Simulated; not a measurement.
# One arrangement of a pair

The pair of OH⁻ (SMILES [OH-], atoms 1–2) and CS$_{2}$ (SMILES S=C=S, atoms 3–5), both closed shells, in one local arrangement (a lower one may exist), relaxed at PBE0-D4/def2-TZVPD:

O1  (0.037, -0.431, -0.991)
H2  (-0.112, 0.426, -1.420)
S3  (-0.218, 1.520, 0.681)
C4  (0.030, -0.121, 0.338)
S5  (0.264, -1.395, 1.392)
(Å)

Basis: def2-TZVPPD, with def2-QZVPPD for the basis limit; cores frozen in the correlated methods. B3LYP uses VWN-RPA correlation. Extrapolation: Hartree–Fock as exp(−7.88 √X), correlation as X^−2.97. Interaction energies count from these two fragments, frozen as in the pair, with the counterpoise correction; negative means bound.

Problem. What is the interaction energy by CCSD(T) at an estimated basis limit (MP2 extrapolated from triple and quadruple zeta, plus CCSD(T) − MP2 in triple zeta)? (To be estimated.)

Solution. By the calculation: -436.6 kJ/mol. Hartree–Fock alone gives -540.4 kJ/mol at the basis limit. It counts from the two fragments frozen as in the pair.

The same quantity by other methods in triple zeta, and each one's difference from that estimate:
| method | E_int (kJ/mol) | difference |
| --- | --- | --- |
| PBE-D4 | -420.1 | 16.5 |
| revPBE-D4 | -407.8 | 28.7 |
| BLYP-D4 | -379.5 | 57.1 |
| r2SCAN-D4 | -451.2 | -14.6 |
| B97M-V | -450.8 | -14.2 |
| PBE0-D4 | -479.7 | -43.2 |
| B3LYP-D4 | -434.8 | 1.8 |
| HSE06-D4 | -478.6 | -42.1 |
| wB97X-V | -491.7 | -55.1 |
| wB97M-V | -474.6 | -38.0 |
| B2PLYP | -410.5 | 26.1 |
| HF | -538.6 | -102.0 |
| MP2 | -398.8 | 37.7 |
| CCSD | -447.0 | -10.5 |
| CCSD(T) | -413.2 | 23.3 |
Differences are method less estimate.

Problem. Which atoms make the shortest contact between the fragments?

Solution. O1 and C4, 1.36 Å apart.

Energy to bend the free fragments (PBE0-D4 minima) into their shapes in the pair, CCSD(T)/def2-TZVPPD: OH⁻ 0.0 kJ/mol; CS$_{2}$ 174.0 kJ/mol. This must be added to the interaction energy to get the binding energy from relaxed fragments.

Basis-set superposition shift (counterpoise-corrected less uncorrected): CCSD(T) 15.4; MP2 15.8; HF 0.4; PBE0-D4 1.4; wB97M-V 1.0 kJ/mol.

T1 diagnostic: at most 0.031. The restricted Hartree–Fock reference is unstable towards an unrestricted one at one or more of these structures.

For scale, one of the runs: CCSD(T)/def2-TZVPPD, 196 basis functions, launched by `dft run in.yaml --threads 2 --pin off --events-out ev --progress --plain --max-ram 5222MiB`. Time: 60 s of wall clock on 2 CPU threads of an Arm Neoverse V1; the host was shared. Peak host memory: 2.2 GiB.
